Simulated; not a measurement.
Input file:

```yaml
crystal:
  periodic: [false, false, false]
  atoms:
    - {symbol: C, position_ang: [0.000000, 0.000000, -3.817967]}
    - {symbol: B, position_ang: [0.000000, 0.000000, 1.305033]}
    - {symbol: O, position_ang: [0.000000, 0.000000, 2.512933]}
basis:
  gaussian: {orbitals: cc-pVDZ}
magnetization: {spin_polarized: false, initial_magnetization: 1}
hamiltonian: {xc: {name: B3LYP}}
correlation: {method: bccd, electrons: outside_noble_gas, diis_vectors: 4}
output: {forces: true}
```

```sh
$ dft run in.yaml --threads 1 --pin off --events-out ev --progress --plain --max-ram 2393MiB
```

Log:

```
393 factors; integrals over basis functions are off by at most 8.1e-4 eV
mean field evaluation 1: about -3738.0329 eV, gradient 5.7e1 eV
mean field evaluation 2: about -3738.1016 eV, gradient 5.7e1 eV
mean field evaluation 4: about -3736.7945 eV, gradient 3.1e1 eV
mean field evaluation 8: about -3748.8751 eV, gradient 8.9e0 eV
mean field evaluation 16: about -3750.1702 eV, gradient 8.6e-3 eV
mean field evaluation 32: about -3742.6037 eV, gradient 2.5e1 eV
mean field evaluation 64: about -3750.1669 eV, gradient 1.5e-1 eV
mean field evaluation 96: about -3599.4954 eV, gradient 1.1e2 eV
mean field -3750.17017891 eV, -137.8162121184 hartree, gradient 2.4e-8 eV, S^2 0.750000; 6 other end points of the search recorded, 0 dependent functions left out
mean field evaluation 128: about -3733.7583 eV, gradient 2.4e-4 eV
unrestricted determinant -3733.75830254 eV, -137.2130867862 hartree, S^2 1.8126
3 core orbitals not correlated: weight in the atoms' cores, before any rotation towards them, 1.000 or more for the frozen orbitals, at most 0.000 for the correlated occupied ones
reference -3730.79700017 eV, -137.1042609314 hartree; 7, 6 occupied and 32, 33 virtual orbitals, 393 factors
second order -8.92850266 eV of doubles, -0.32742292 eV of singles
cycle   1  -8.95370845 eV  change    2.9e-1 eV  update   1.4e-1
...
cycle  36  -9.88264176 eV  change  -1.8e-10 eV  update   1.7e-8
cycle  37  -9.88264176 eV  change    2.1e-9 eV  update   1.7e-8
cycle  38  -9.88264175 eV  change    1.3e-8 eV  update   1.7e-8
cycle  39  -9.88264175 eV  change   -1.7e-9 eV  update   1.5e-8
cycle  40  -9.88264175 eV  change    1.3e-9 eV  update   1.5e-8
cycle  41  -9.88264175 eV  change    1.3e-9 eV  update   1.5e-8
cycle  42  -9.88264175 eV  change  -9.0e-10 eV  update   1.5e-8
cycle  43  -9.88264175 eV  change   -2.4e-9 eV  update   1.4e-8
cycle  44  -9.88264175 eV  change   -3.6e-9 eV  update   1.4e-8
cycle  45  -9.88264176 eV  change   -4.3e-9 eV  update   1.3e-8
WARN: in the space of 9 natural orbitals, full CI finds another state of this spin 1.570 eV below this run's state, or below the method's energy where it doesn't find this run's state
WARN: the results are in doubt because among natural orbitals full CI differs from the method by -0.139 eV
the calculation of the forces begins
Total energy: -3740.67964193 eV, -137.4674413172 hartree
Atom 0 at     0.000000     0.000000    -3.817967 Å, force     0.000000     0.000000     0.014734 eV/Å
Atom 1 at     0.000000     0.000000     1.305033 Å, force     0.000000    -0.000000    -0.290851 eV/Å
Atom 2 at     0.000000     0.000000     2.512933 Å, force    -0.000000     0.000000     0.276117 eV/Å
Dipole moment:    -0.000000    -0.000000    -0.442507 e Å
In doubt: among natural orbitals full CI differs from the method by -0.139 eV
```

Forces (eV/Å):
```
C    0.000  0.000  0.015
B    0.000  0.000 -0.291
O    0.000  0.000  0.276
```

Ran on 1 thread of Intel Xeon Platinum 8488C, shared host: 14 s wall, 0.21 GiB peak host memory.
